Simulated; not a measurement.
Job for the program: R-CCSD(T)/aug-cc-pV(D+d)Z on CH4S (SMILES CS) with ghost functions, monomers drawn apart or pushed together. Files ending in .json are basis or fitting sets from the Basis Set Exchange.

Input:
```yaml
crystal:
  periodic: [false, false, false]
  atoms:
    - {symbol: C, position_ang: [1.16240676, 0.11038600, 4.60626454]}
    - {symbol: S, position_ang: [-0.64502322, -0.07191821, 4.45244664]}
    - {symbol: H, position_ang: [1.55048070, 0.82856142, 3.88600968]}
    - {symbol: H, position_ang: [1.35936828, 0.48155047, 5.61056464]}
    - {symbol: H, position_ang: [1.66517442, -0.84710982, 4.48317820]}
    - {symbol: H, position_ang: [-0.63847530, -0.56661092, 3.19119244]}
basis:
  gaussian:
    orbitals: aug-cc-pV_D+d_Z.json
    ghost_atoms:
      - {symbol: C, position_ang: [0.41789694, 0.39042539, 0.46302077]}
      - {symbol: N, position_ang: [-0.36244509, -0.81726267, 0.73830265]}
      - {symbol: H, position_ang: [1.42490951, 0.26215137, 0.86160730]}
      - {symbol: H, position_ang: [-0.03481555, 1.23311760, 0.98713314]}
      - {symbol: H, position_ang: [0.50299301, 0.64915419, -0.59933612]}
      - {symbol: H, position_ang: [0.06952974, -1.63557122, 0.32693966]}
      - {symbol: H, position_ang: [-1.29529510, -0.74310501, 0.35045212]}
magnetization: {spin_polarized: false}
correlation: {method: ccsd_t, electrons: outside_noble_gas}
scf: {lower_state_search: off}
```

Output:

```
WARN dft: RAYON_NUM_THREADS=1 ignored (pool sized by the plan → 1); use --threads N
Functional definition: HF
these checks for a lower state are left out or cut short: stability, starts, cluster_reference, orbital_swaps, neighbouring_geometries, increment
integrals: 0.65 GiB planned
1558 factors; integrals over basis functions are off by at most 1.2e-3 eV
mean field: 0.47 GiB planned
mean field evaluation 1: about -11910.1335 eV, gradient 2.0e1 eV
mean field evaluation 2: about -11910.1335 eV, gradient 2.0e1 eV
mean field evaluation 4: about -11911.3369 eV, gradient 2.3e0 eV
mean field evaluation 8: about -11911.3607 eV, gradient 1.0e-4 eV
mean field -11911.36065499 eV, -437.7344302608 hartree, gradient 1.4e-6 eV, S^2 0.000000; 0 other end points of the search recorded, 0 dependent functions left out
6 core orbitals not correlated
reference -11911.36065499 eV, -437.7344302608 hartree; 7, 7 occupied and 169, 169 virtual orbitals, 1558 factors
second order -8.28528861 eV of doubles, -0.00000000 eV of singles
coupled cluster: 1.90 GiB planned
cycle   1  -8.97910349 eV  change   -6.9e-1 eV  update   6.4e-2
cycle   2  -9.24526980 eV  change   -2.7e-1 eV  update   2.0e-2
cycle   3  -9.27228305 eV  change   -2.7e-2 eV  update   5.8e-3
cycle   4  -9.27220100 eV  change    8.2e-5 eV  update   1.6e-3
cycle   5  -9.27194352 eV  change    2.6e-4 eV  update   4.3e-4
cycle   6  -9.27189126 eV  change    5.2e-5 eV  update   1.5e-4
cycle   7  -9.27189760 eV  change   -6.3e-6 eV  update   4.9e-5
cycle   8  -9.27190277 eV  change   -5.2e-6 eV  update   1.9e-5
cycle   9  -9.27189936 eV  change    3.4e-6 eV  update   6.9e-6
perturbative correction -0.30059157 eV, -0.0110465363 hartree
Total energy: -11920.93314592 eV, -438.0862128139 hartree
Checks for a lower state left out: stability, starts, cluster_reference, orbital_swaps, neighbouring_geometries, increment
```

The calculation finished and met its thresholds.

Cost: very roughly 29 core-seconds.
